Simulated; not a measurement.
Highest harmonic wavenumber: B3LYP/6-31G* against CCSD(T) for 6 species with Al–H bonds (cm⁻¹; each level at its own relaxed geometries; where no basis is named, def2-TZVP; correlated levels with the program's default frozen cores; DFT functionals carry a dispersion term only where D3 is named; B3LYP without a tag has the VWN-RPA local term).

```csv
species,quantity,B3LYP/6-31G*
"AlH, singlet",highest mode,1644
"AlH2F, singlet",highest mode,1980
"[AlH2]+, singlet",highest mode,2124
"[AlHF]+, singlet",highest mode,2096
"AlH3, singlet",highest mode,1947
"[AlHCl]+, singlet",highest mode,2082
```

Task: Predict the sign and size of the difference between B3LYP/6-31G* and CCSD(T) for these rows.

Result: Over these rows B3LYP/6-31G* lies above CCSD(T) in 3 and below it in 3. Mean signed difference -13.1 cm⁻¹ (median -7.0), mean absolute 19.1 cm⁻¹. Range: -58 (AlH, singlet) to +12 ([AlHF]+, singlet); nearest: [AlHCl]+, singlet.

| species | quantity | B3LYP/6-31G* | CCSD(T) | B3LYP/6-31G* − CCSD(T) |
|---|---|---|---|---|
| AlH, singlet | highest mode | 1644 | 1703 | -58 |
| AlH2F, singlet | highest mode | 1980 | 2003 | -23 |
| [AlH2]+, singlet | highest mode | 2124 | 2120 | +4 |
| [AlHF]+, singlet | highest mode | 2096 | 2084 | +12 |
| AlH3, singlet | highest mode | 1947 | 1962 | -16 |
| [AlHCl]+, singlet | highest mode | 2082 | 2080 | +2 |

Modes are matched by rank, not by symmetry. CCSD(T) is a level with limits of its own, so these are differences from it and not errors. How the rows were picked: each rests on the lowest structure that CCSD(T) found for a species, here main-group singlets alone with hydrogen on one element at most, and only if it has the bonds drawn (isomer and cluster sets apart). 6 such values of this class stand on points that pass the checks (modes over 15 cm⁻¹, clear bonding, no singlet with degenerate open orbitals and, where defined, T1 under 0.022 for singlets or 0.03 for open shells and <S²> within 0.1 of the pure value); d metals and atoms beyond krypton are not taken. For 6 of them B3LYP/6-31G* reaches like points (same bonds, angles within 12°, torsions within 30°, angle sums at three-coordinate atoms within 8°) that pass too. All of them are shown. Differences are taken before rounding.

AlH, singlet: The log notes that the restricted HF determinant, a minimum among restricted ones, is lowered by spin polarisation, as is common in HF with low-lying triplets, stretched bonds or diradicals.
